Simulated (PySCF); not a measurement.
Compound: C3H8S.
Structure used (GFN2-xTB), in Å, numbered top down from 1:
```
atom  x, y, z in Å
C1     0.5947    1.1430   -0.3380
C2     0.1295   -0.0064    0.5398
C3    -1.1850   -0.6030    0.0664
S4     1.4258   -1.3081    0.6290
H5    -0.1333    1.9516   -0.3073
H6     0.7028    0.8149   -1.3706
H7     1.5530    1.5252    0.0056
H8     0.0396    0.3252    1.5772
H9    -1.0974   -0.9525   -0.9611
H10   -1.4733   -1.4428    0.6941
H11   -1.9702    0.1495    0.1096
H12    1.4150   -1.5973   -0.6707
```

Theory: TDDFT B3LYP/def2-SVPD, vertical, gas phase, core orbitals frozen in the response in PySCF.

Transition dipole moments from the ground state, in atomic units and in the frame of the coordinates above (overall signs are arbitrary), for the states with f of 0.002 or more among the lowest 8:

```tsv
state	E (hartree)	μx	μy	μz
S1	0.1971	0.186	0.183	-0.042
S2	0.2202	-0.366	-0.359	0.083
S3	0.2369	0.184	0.180	-0.042
S6	0.2850	-0.435	0.376	-0.297
S7	0.2860	-0.379	-0.370	0.085
S8	0.2874	-0.253	0.274	0.075
```

What oscillator strength does each state have?

f = (2/3) ΔE |μ|² with ΔE in hartree (27.2114 eV).

| state | \|μ\|² (au) | \|μ\| (D) | f |
| --- | --- | --- | --- |
| S1 | 0.070 | 0.67 | 0.009 |
| S2 | 0.270 | 1.32 | 0.040 |
| S3 | 0.068 | 0.66 | 0.011 |
| S6 | 0.419 | 1.64 | 0.080 |
| S7 | 0.288 | 1.36 | 0.055 |
| S8 | 0.145 | 0.97 | 0.028 |

Label these states by symmetry in Cs.

From a totally symmetric ground state, an allowed state transforms like the component of the dipole operator along its μ. Polarised normal to the mirror plane, so A″: S1, S2, S3 and S7. Polarised in the mirror plane, so A′: S6 and S8.

Which bond between heavy atoms lies closest to the direction of the S6 transition dipole?

C2–S4, at 25° from it; next C1–C2 and C2–C3 at 60°.

What angle do the transition dipoles of S2 and S3 make?

|cos θ| = |μa·μb| / (|μa| |μb|) = 1.00, so θ ≈ 0° (taken between 0 and 90°, since the signs are arbitrary).

How is the summed strength of these states shared among x, y and z?

(2/3) Σ ΔE μα² gives 0.105 for x, 0.096 for y and 0.021 for z, 0.222 in all.

What peak molar absorption coefficient would the strongest computed level give as a lone Gaussian band 0.5 eV wide at half height?

ε(max) = 2.175×10⁸ f / FWHM, with the width in cm⁻¹. S6: 2.175×10⁸ × 0.0796 / 4033 ≈ 4300 L mol⁻¹ cm⁻¹.

Time: 12 s wall. Hardware: an Arm Neoverse V2 with one thread, no GPU, on a shared host.

One conformer stands for the species.

Without π bonds the low states may be Rydberg-like; a valence basis with one diffuse set may place them up to an eV too high.
